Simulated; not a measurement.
Band gap (eV) of solids built of layers or, for trigonal Te, of helical chains, at two levels: HSE06 (plane waves, PAW), and HSE06+SOC (plane waves, PAW).

HSE06 values are at the measured cell, HSE06+SOC values at the measured cell.

```csv
solid,HSE06,HSE06+SOC,shift (eV)
1T (CdI2-type) PbI₂,2.92,2.05,-0.87
2H MoTe₂,1.11,1.08,-0.03
tetradymite Bi₂Se₃,0.65,0.15,-0.50
1T (CdI2-type) ZrSe₂,0.88,0.73,-0.15
litharge PbO,1.86,1.81,-0.05
trigonal Te,0.58,0.37,-0.21
```

The shifts run from -0.87 eV to -0.03 eV, with a median of -0.18 eV.

Over all 6 rows HSE06+SOC is the larger in 0.

Run without spin polarisation: 1T (CdI2-type) PbI2, 2H MoTe2, tetradymite Bi2Se3, 1T (CdI2-type) ZrSe2, litharge PbO, trigonal Te.

Levels without +SOC have no spin–orbit coupling; where heavier elements are present it shifts gaps, mostly down, and can invert bands. Density-functional gaps are differences of (generalised) Kohn–Sham levels. The program's density-functional and Hartree–Fock values are scalar-relativistic unless marked +SOC, with PAW data made under PBE.
